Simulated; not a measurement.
According to r²SCAN+D4 (plane waves, PAW), BeI$_{2}$ in the orthorhombic phase (Ibam; Be on 4a, I on 8j) relaxes to a = 6.094 Å, b = 11.465 Å, c = 6.039 Å. Be has 4 nearest neighbours from 2.42 Å (tetrahedral); I has 2 nearest neighbours from 2.42 Å (bent). Its formation energy from the elements is -0.66 eV/atom, with no fitted shifts.

The Kohn–Sham gap is 4.32 eV (indirect). The electron mass is 0.68, 0.98, 1.0 mₑ (principal values). The hole mass is 1.2, 1.8, 7.1 mₑ (principal values).

Bader charges are Be +1.62, I -0.81 e.

Measured, for comparison: ΔH_f (eV/atom) -0.65 [room temperature; 298 K; as given in McBride, Gordon, Reno, NASA TM-4513 (1993)] against -0.66. The calculation is for a static lattice.

The workflow started from a Materials Project entry (that database holds measured and hypothetical structures alike); the Crystallography Open Database files this formula in space group No. 72, but the cells were not matched. Its standing as an ambient phase is unchecked. Symmetry was held in the r²SCAN+D4 relaxation; whether a distortion lowers the energy is not shown. The references are the lowest solids computed at this level, not always the standard phases. Scalar-relativistic: spin–orbit coupling is off unless named, which matters more the heavier the elements.

Potentials: the later of the program's two PAW sets.
